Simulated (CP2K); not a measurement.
**H2O3 (trioxidane): a chain of runs**

Aim: a series of 8 runs (PBE/TZV2P-MOLOPT-PBE-GTH, UPBE/TZV2P-MOLOPT-PBE-GTH) of H2O3. The setting varied is the vacuum round the molecule. 

Program for the calculation: CP2K 2026.2.

6 further runs of the same task are left out: 6 set aside as unsound or not needed.

## 1. The molecule

H2O3 has 5 atoms, charge 0, and is taken as a singlet. As SMILES, `OOO`. The shape is that of a GFN2-xTB optimisation. This is a higher conformer, about 11 kJ/mol above the lowest found by a separate search.

Bond lengths: O1–O2 1.390 Å, O2–O3 1.391 Å, O1–H4 0.972 Å, O3–H5 0.972 Å. Angles: O1–O2–O3 110.7°, O2–O1–H4 106.7°, O2–O3–H5 106.5°.

## 2. Energy and gradient at PBE/TZV2P-MOLOPT-PBE-GTH (core potential) (run 1)

Input file molecule.xyz:

```xyz
5

O     -0.984020    -0.692710    -0.137760
O     -0.127030    -0.049090     0.747210
O      1.176430    -0.056790     0.262120
H     -1.378730    -0.001520    -0.695970
H      1.313340     0.800110    -0.175600
```

Input file job.inp:

```
&GLOBAL
   PROJECT_NAME job
   RUN_TYPE ENERGY_FORCE
   PRINT_LEVEL MEDIUM
&END GLOBAL

&FORCE_EVAL
   METHOD Quickstep
   &DFT
      BASIS_SET_FILE_NAME BASIS_MOLOPT_UZH
      POTENTIAL_FILE_NAME POTENTIAL_UZH
      CHARGE 0
      MULTIPLICITY 1
      &QS
         METHOD GPW
         EPS_DEFAULT 1.0E-10
      &END QS
      &MGRID
         CUTOFF 400
         REL_CUTOFF 50
         NGRIDS 4
      &END MGRID
      &POISSON
         PERIODIC NONE
         POISSON_SOLVER MULTIPOLE
      &END POISSON
      &SCF
         SCF_GUESS ATOMIC
         EPS_SCF 1.0E-06
         MAX_SCF 40
         &OT ON
            MINIMIZER CG
            PRECONDITIONER FULL_SINGLE_INVERSE
         &END OT
         &OUTER_SCF
            EPS_SCF 1.0E-06
            MAX_SCF 8
         &END OUTER_SCF
      &END SCF
      &XC
         &XC_FUNCTIONAL PBE
         &END XC_FUNCTIONAL
      &END XC
      &PRINT
         &MOMENTS
            PERIODIC F
            REFERENCE COM
            MAX_MOMENT 1
         &END MOMENTS
         &MO_CUBES
            NLUMO 3
            NHOMO -1
            WRITE_CUBE F
         &END MO_CUBES
         &HIRSHFELD OFF
         &END HIRSHFELD
      &END PRINT
   &END DFT
   &SUBSYS
      &CELL
         ABC [angstrom] 8.7 7.5 7.4
         PERIODIC NONE
      &END CELL
      &TOPOLOGY
         COORD_FILE_NAME molecule.xyz
         COORD_FILE_FORMAT XYZ
         &CENTER_COORDINATES
         &END CENTER_COORDINATES
      &END TOPOLOGY
      &KIND O
         BASIS_SET TZV2P-MOLOPT-PBE-GTH-q6
         POTENTIAL GTH-PBE-q6
      &END KIND
      &KIND H
         BASIS_SET TZV2P-MOLOPT-PBE-GTH-q1
         POTENTIAL GTH-PBE-q1
      &END KIND
   &END SUBSYS
   &PRINT
      &FORCES ON
      &END FORCES
   &END PRINT
&END FORCE_EVAL
```

On the command line:

```sh
$ OMP_NUM_THREADS=2 cp2k.psmp job.inp > job.out
```

What it wrote:

```text
CP2K| version string:                                       CP2K version 2026.2
[...]
 GLOBAL| Method name                                                        CP2K
[...]
 GLOBAL| Run type                                                   ENERGY_FORCE
[...]
 DFT| Spin restricted Kohn-Sham (RKS) calculation                            RKS
 DFT| Multiplicity                                                             1
[...]
 DFT| Charge                                                                   0
[...]
 FUNCTIONAL| PBE:
 QS| Method:                                                                 GPW
[...]
 QS| Density cutoff [a.u.]:                                                200.0
[...]
 QS| Relative density cutoff [a.u.]:                                        25.0
[...]
                             - Atoms:                                          5
[...]
                             - Spherical basis functions:                    115
[...]
 Number of electrons:                                                         20
[...]
     1 OT CG       0.80E-01    0.4     0.15187310       -46.5594312828 -4.66E+01
[...]
     8 OT CG       0.13E+00    0.3     0.00000095       -49.0907371458 -5.31E-10
  *** SCF run converged in     8 steps ***
[...]
  Overlap energy of the core charge distribution:               0.00000004110398
  Self energy of the core charge distribution:               -127.43760873846193
  Core Hamiltonian energy:                                     36.33422387934755
  Hartree energy:                                              53.12406469311809
  Exchange-correlation energy:                                -11.11141702089147
  Total energy:                                               -49.09073714578378
[...]
                     Mulliken Population Analysis
 #  Atom  Element  Kind  Atomic population                           Net charge
       1     O        1          6.127218                             -0.127218
       2     O        1          5.976044                              0.023956
       3     O        1          6.127678                             -0.127678
       4     H        2          0.884585                              0.115415
       5     H        2          0.884476                              0.115524
 # Total charge                             20.000000                  0.000000
[...]
  Dipole moment [Debye]
    X= -0.3650174E+00 Y=  0.2418535E+01 Z= -0.1775504E+01  Total=      3.0224098
[...]
 HOMO - LUMO gap [eV] :    5.455172
[...]
 ENERGY| Total FORCE_EVAL ( QS ) energy [hartree]            -49.090737145858306
 FORCES| Atomic forces [hartree/bohr]
 FORCES|   Atom     x               y               z               |f|
 FORCES|      1 -1.89926736E-02 -3.27007545E-02 -1.89666665E-02   4.23059739E-02
 FORCES|      2 -1.30863185E-02  2.94714554E-02  3.82451456E-02   5.00250895E-02
 FORCES|      3  3.61547762E-02 -1.48696224E-02 -7.15390703E-03   3.97423187E-02
 FORCES|      4  8.52461119E-05  1.19757314E-02 -3.26820705E-03   1.24139674E-02
 FORCES|      5 -5.24880186E-03  1.06088043E-02 -4.18551229E-03   1.25544878E-02
 FORCES| Sum    -1.08777171E-03  4.48561421E-03  4.67085279E-03
 FORCES| Total atomic force                                       6.56664663E-03
[...]
```

It took 31 s on 2 threads of Intel Xeon Platinum 8488C (Sapphire Rapids), shared host; peak memory 0.53 GiB.

## 3. The doublet cation: energy and gradient at UPBE/TZV2P-MOLOPT-PBE-GTH (core potential) (run 2)

molecule.xyz is that of step 2.

Input file run.inp:

```
&GLOBAL
  PROJECT run
  RUN_TYPE ENERGY_FORCE
  PRINT_LEVEL MEDIUM
&END GLOBAL

&FORCE_EVAL
  METHOD QUICKSTEP
  &DFT
    BASIS_SET_FILE_NAME BASIS_MOLOPT_UZH
    POTENTIAL_FILE_NAME POTENTIAL_UZH
    CHARGE 1
    MULTIPLICITY 2
    UKS T
    &QS
      METHOD GPW
      EPS_DEFAULT 1.0E-10
    &END QS
    &MGRID
      CUTOFF 400
      REL_CUTOFF 50
      NGRIDS 4
    &END MGRID
    &POISSON
      PERIODIC NONE
      POISSON_SOLVER MULTIPOLE
    &END POISSON
    &SCF
      SCF_GUESS ATOMIC
      EPS_SCF 1.0E-06
      MAX_SCF 30
      &OT ON
        MINIMIZER CG
        PRECONDITIONER FULL_ALL
      &END OT
      &OUTER_SCF
        EPS_SCF 1.0E-06
        MAX_SCF 5
      &END OUTER_SCF
    &END SCF
    &XC
      &XC_FUNCTIONAL PBE
      &END XC_FUNCTIONAL
    &END XC
    &PRINT
      &MOMENTS
        PERIODIC F
        REFERENCE COM
        MAX_MOMENT 1
      &END MOMENTS
      &MO_CUBES
        NLUMO 3
        NHOMO -1
        WRITE_CUBE F
      &END MO_CUBES
      &HIRSHFELD OFF
      &END HIRSHFELD
    &END PRINT
  &END DFT
  &SUBSYS
    &CELL
      ABC [angstrom] 8.7 7.5 7.4
      PERIODIC NONE
    &END CELL
    &TOPOLOGY
      COORD_FILE_NAME molecule.xyz
      COORD_FILE_FORMAT XYZ
      &CENTER_COORDINATES
      &END CENTER_COORDINATES
    &END TOPOLOGY
    &KIND O
      BASIS_SET TZV2P-MOLOPT-PBE-GTH-q6
      POTENTIAL GTH-PBE-q6
    &END KIND
    &KIND H
      BASIS_SET TZV2P-MOLOPT-PBE-GTH-q1
      POTENTIAL GTH-PBE-q1
    &END KIND
  &END SUBSYS
  &PRINT
    &FORCES ON
    &END FORCES
  &END PRINT
&END FORCE_EVAL
```

On the command line:

```sh
$ OMP_NUM_THREADS=2 cp2k.psmp -i run.inp -o run.out
```

What it wrote, shortened:

```text
CP2K| version string:                                       CP2K version 2026.2
[...]
 GLOBAL| Method name                                                        CP2K
[...]
 GLOBAL| Run type                                                   ENERGY_FORCE
[...]
 DFT| Spin unrestricted (spin-polarized) Kohn-Sham calculation               UKS
 DFT| Multiplicity                                                             2
[...]
 DFT| Charge                                                                   1
[...]
 FUNCTIONAL| PBE:
 QS| Method:                                                                 GPW
[...]
 QS| Density cutoff [a.u.]:                                                200.0
[...]
 QS| Relative density cutoff [a.u.]:                                        25.0
[...]
                             - Atoms:                                          5
[...]
                             - Spherical basis functions:                    115
[...]
 Number of electrons:                                                         10
[...]
     1 OT CG       0.15E+00    0.7     0.09035726       -45.8944551398 -4.59E+01
[...]
    21 OT CG       0.22E+00    0.6     0.00000066       -48.6843997068 -1.06E-09
  *** SCF run converged in    21 steps ***
[...]
  Overlap energy of the core charge distribution:               0.00000004110398
  Self energy of the core charge distribution:               -127.43760873846193
  Core Hamiltonian energy:                                     35.69076345198283
  Hartree energy:                                              53.76546230070959
  Exchange-correlation energy:                                -10.70301676213371
  Total energy:                                               -48.68439970679925
[...]
                     Mulliken Population Analysis
 #  Atom  Element  Kind  Atomic population (alpha,beta) Net charge  Spin moment
       1     O        1         3.047067     2.879536     0.073398     0.167531
       2     O        1         3.072526     2.479602     0.447872     0.592925
       3     O        1         3.048082     2.879444     0.072474     0.168638
       4     H        2         0.416252     0.380132     0.203616     0.036119
[...]
  Dipole moment [Debye]
    X= -0.4370758E+00 Y=  0.2876271E+01 Z= -0.2040252E+01  Total=      3.5533927
[...]
 HOMO - LUMO gap [eV] :    0.663475
[...]
 ENERGY| Total FORCE_EVAL ( QS ) energy [hartree]            -48.684399706963532
[...]
```

Wall time 55 s (2 threads of Intel Xeon Platinum 8488C (Sapphire Rapids), shared host); peak memory 0.64 GiB.

Runs 3 to 7 aren't shown in full; the table further down has their settings and results.

## 4. The doublet cation: energy and gradient at UPBE/TZV2P-MOLOPT-PBE-GTH (core potential) (run 8)

molecule.xyz is that of step 3.

Input file mol.inp:

```
&GLOBAL
  PROJECT_NAME mol
  RUN_TYPE ENERGY_FORCE
  PRINT_LEVEL MEDIUM
&END GLOBAL

&FORCE_EVAL
  METHOD QUICKSTEP
  &DFT
    BASIS_SET_FILE_NAME BASIS_MOLOPT_UZH
    POTENTIAL_FILE_NAME POTENTIAL_UZH
    CHARGE 1
    MULTIPLICITY 2
    UKS T
    # Quickstep
    &QS
      METHOD GPW
      EPS_DEFAULT 1.0E-10
    &END QS
    &MGRID
      CUTOFF 400
      REL_CUTOFF 50
      NGRIDS 4
    &END MGRID
    # isolated system
    &POISSON
      PERIODIC NONE
      POISSON_SOLVER MULTIPOLE
    &END POISSON
    &SCF
      SCF_GUESS ATOMIC
      EPS_SCF 1.0E-06
      MAX_SCF 30
      &OT ON
        MINIMIZER CG
        PRECONDITIONER FULL_ALL
      &END OT
      &OUTER_SCF
        EPS_SCF 1.0E-06
        MAX_SCF 5
      &END OUTER_SCF
    &END SCF
    # exchange and correlation
    &XC
      &XC_FUNCTIONAL PBE
      &END XC_FUNCTIONAL
    &END XC
    &PRINT
      &MOMENTS
        PERIODIC F
        REFERENCE COM
        MAX_MOMENT 1
      &END MOMENTS
      &MO_CUBES
        NLUMO 3
        NHOMO -1
        WRITE_CUBE F
      &END MO_CUBES
      &HIRSHFELD OFF
      &END HIRSHFELD
    &END PRINT
  &END DFT
  # atoms, cell and kinds
  &SUBSYS
    &CELL
      ABC [angstrom] 14.7 13.5 13.4
      PERIODIC NONE
    &END CELL
    &TOPOLOGY
      COORD_FILE_NAME molecule.xyz
      COORD_FILE_FORMAT XYZ
      &CENTER_COORDINATES
      &END CENTER_COORDINATES
    &END TOPOLOGY
    &KIND O
      BASIS_SET TZV2P-MOLOPT-PBE-GTH-q6
      POTENTIAL GTH-PBE-q6
    &END KIND
    &KIND H
      BASIS_SET TZV2P-MOLOPT-PBE-GTH-q1
      POTENTIAL GTH-PBE-q1
    &END KIND
  &END SUBSYS
  &PRINT
    &FORCES ON
    &END FORCES
  &END PRINT
&END FORCE_EVAL
```

On the command line:

```sh
$ OMP_NUM_THREADS=2 cp2k.psmp -i mol.inp -o mol.out
```

What it wrote, shortened:

```text
CP2K| version string:                                       CP2K version 2026.2
[...]
 GLOBAL| Method name                                                        CP2K
[...]
 GLOBAL| Run type                                                   ENERGY_FORCE
[...]
 DFT| Spin unrestricted (spin-polarized) Kohn-Sham calculation               UKS
 DFT| Multiplicity                                                             2
[...]
 DFT| Charge                                                                   1
[...]
 FUNCTIONAL| PBE:
 QS| Method:                                                                 GPW
[...]
 QS| Density cutoff [a.u.]:                                                200.0
[...]
 QS| Relative density cutoff [a.u.]:                                        25.0
[...]
                             - Atoms:                                          5
[...]
                             - Spherical basis functions:                    115
[...]
 Number of electrons:                                                         10
[...]
     1 OT CG       0.15E+00    6.0     0.09041301       -45.8929162368 -4.59E+01
[...]
    20 OT CG       0.25E+00    6.9     0.00000057       -48.6842141791 -3.80E-10
  *** SCF run converged in    20 steps ***
[...]
  Overlap energy of the core charge distribution:               0.00000004110398
  Self energy of the core charge distribution:               -127.43760873846193
  Core Hamiltonian energy:                                     35.69261085775739
  Hartree energy:                                              53.76441199113404
  Exchange-correlation energy:                                -10.70362833058964
  Total energy:                                               -48.68421417905617
[...]
                     Mulliken Population Analysis
 #  Atom  Element  Kind  Atomic population (alpha,beta) Net charge  Spin moment
       1     O        1         3.047608     2.880318     0.072075     0.167290
       2     O        1         3.071526     2.478180     0.450294     0.593346
       3     O        1         3.049037     2.880774     0.070188     0.168263
       4     H        2         0.416020     0.379763     0.204217     0.036257
[...]
  Dipole moment [Debye]
    X= -0.4377572E+00 Y=  0.2864777E+01 Z= -0.2024782E+01  Total=      3.5352964
[...]
 HOMO - LUMO gap [eV] :    0.659805
[...]
 ENERGY| Total FORCE_EVAL ( QS ) energy [hartree]            -48.684214179168549
[...]
```

It took 8 min on 2 threads of Intel Xeon Platinum 8488C (Sapphire Rapids), shared host; peak memory 2.6 GiB.

## 5. The series

```
run                                       level  vacuum round the molecule  iteration cap  partner  energy (Eh)  HOMO energy (eV)  LUMO energy (eV)  wall time
  1   PBE/TZV2P-MOLOPT-PBE-GTH (core potential)                          3             40     base   -49.090737             -6.64             -1.19       31 s
  2  UPBE/TZV2P-MOLOPT-PBE-GTH (core potential)                          3             30   cation   -48.684400            -16.09            -15.42       55 s
  3   PBE/TZV2P-MOLOPT-PBE-GTH (core potential)                        3.5             40     base   -49.090626             -6.64             -1.19       59 s
  4  UPBE/TZV2P-MOLOPT-PBE-GTH (core potential)                        3.5             30   cation   -48.684273            -16.08            -15.42    1.9 min
  5   PBE/TZV2P-MOLOPT-PBE-GTH (core potential)                        4.5             40     base   -49.090562             -6.65             -1.19    1.8 min
  6  UPBE/TZV2P-MOLOPT-PBE-GTH (core potential)                        4.5             30   cation   -48.684182            -16.08            -15.42    3.4 min
  7   PBE/TZV2P-MOLOPT-PBE-GTH (core potential)                          6             40     base   -49.090587             -6.65             -1.19    4.1 min
  8  UPBE/TZV2P-MOLOPT-PBE-GTH (core potential)                          6             30   cation   -48.684214            -16.08            -15.42      8 min
```

Convergence of the total energy of singlet H2O3 with the vacuum round the molecule, against the last point:

```
vacuum round the molecule  from the last (mEh)  wall time
                      3 Å               -0.150       31 s
                    3.5 Å               -0.038       59 s
                    4.5 Å               +0.025    1.8 min
                      6 Å               +0.000    4.1 min
```

Convergence of the dipole moment of singlet H2O3 with the vacuum round the molecule, against the last point:

```
vacuum round the molecule  from the last (D)  wall time
                      3 Å            +0.0128       31 s
                    3.5 Å            +0.0079       59 s
                    4.5 Å            +0.0027    1.8 min
                      6 Å            +0.0000    4.1 min
```

## 6. Results

| quantity | value |
| --- | --- |
| doublet cation, run 8: total energy | -48.68421 Eh |
| doublet cation, run 8: HOMO energy (highest over α and β) | -16.08 eV |
| doublet cation, run 8: LUMO energy (lowest over α and β) | -15.42 eV |
| doublet cation, run 8: ⟨S²⟩ | 0.753 |
| vertical ionisation energy (to the doublet cation) (run 1, vacuum round the molecule 3) | 11.057 eV |
| vertical ionisation energy (to the doublet cation) (run 3, vacuum round the molecule 3.5) | 11.057 eV |
| vertical ionisation energy (to the doublet cation) (run 5, vacuum round the molecule 4.5) | 11.058 eV |
| vertical ionisation energy (to the doublet cation) (run 7, vacuum round the molecule 6) | 11.058 eV |

In words: For the total energy of singlet H2O3 to stay within 0.1 mEh of the last point, 3.5 Å is the first point of the series from which all later ones do (59 s against 4.1 min). For the dipole moment of singlet H2O3 to stay within 0.01 D of the last point, 3.5 Å is the first point of the series from which all later ones do (59 s against 4.1 min). All runs together took 22 min, the longest 8 min.
